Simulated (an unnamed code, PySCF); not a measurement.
Gas-phase reaction in SMILES: CCCC -> 2 [CH2]C (the C-C bond at the site shown breaks; other sites are not compared here)
Geometries: B3LYP-D3(BJ)/def2-TZVP minima from the unnamed code, one conformer each, not searched for the lowest.

Wanted: bond dissociation energy (enthalpy at 298 K, with B3LYP-D3(BJ) rigid-rotor harmonic-oscillator terms from PySCF), in kcal/mol. Cores are frozen in the correlated levels unless marked. Open shells are spin-unrestricted. Spin-orbit coupling is left out. Non-relativistic. CBS marks a two-point X^-3 extrapolation of the correlation energy; Hartree-Fock from the larger set. [CCSD(T)-MP2]/basis is that difference in the basis named.

From measured enthalpies of formation at 298 K: 87.9 kcal/mol (CCCC -30.1, ATcT 1.112; [CH2]C 28.9, G2/97 table). It holds spin-orbit effects, and any other conformers, which the calculations lack, and core correlation, which the frozen-core levels lack. This is an older compilation, not checked against later work.

| level | program | bond dissociation energy (kcal/mol) | error against measurement |
|---|---|---|---|
| HF/6-31G | unnamed code | 54.8 | -33.1 |
| HF/aug-cc-pVDZ | unnamed code | 57.2 | -30.7 |
| B3LYP-D4/def2-TZVPD | unnamed code + dftd4 | 81.6 | -6.3 |
| B3LYP/def2-TZVPD | unnamed code | 78.4 | -9.5 |
| PBE0/STO-3G | unnamed code | 112.7 | 24.8 |
| r2SCANh/def2-TZVPD | unnamed code | 77.4 | -10.5 |
| r2SCAN0/def2-TZVPD | unnamed code | 77.5 | -10.4 |
| RI-MP2/CBS(cc-pVTZ,cc-pVQZ) | unnamed code | 93.6 | 5.7 |
| CCSD(T)/aug-cc-pVDZ | unnamed code | 85.9 | -2.0 |
| RI-MP2/CBS(cc-pVTZ,cc-pVQZ)+[CCSD(T)-MP2]/cc-pVTZ | unnamed code | 88.7 | 0.8 |
